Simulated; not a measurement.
## How the smallest direct gap on the k points sampled of Sb₂O₃ (Pccn, No. 56) moves with the method

No measured value is used here.

```
level (code)                   value (eV)  cell (Å³/atom)
-----------------------------  ----------  --------------
LDA                         1.71           15.53
BLYP                        2.47           16.56
PBEsol                      1.98           16.42
r²SCAN                      2.66           17.12
B3LYP (VWN-RPA form)        3.74           16.56
HSE06                       3.25           17.86
PBE0                        3.91           16.56
```

Computed values are for a static lattice. Spin–orbit coupling is included only where a level's name says +SOC; with heavier elements it mostly lowers gaps and can invert bands.  LDA, PBEsol, r²SCAN, HSE06: the relaxation could not lower the start's symmetry, so the cell can be a saddle point above a distorted one. Values are at the level's own equilibrium cell; BLYP at a fixed cell, not relaxed at this level and not confirmed as the measured one; B3LYP (VWN-RPA form) at a fixed cell, not relaxed at this level and not confirmed as the measured one; PBE0 at a fixed cell, not relaxed at this level and not confirmed as the measured one. Cutoffs and k meshes differ between the levels. The program's density-functional and Hartree–Fock values are scalar-relativistic unless marked +SOC, with PAW data made under PBE.

The program is a first-principles code.
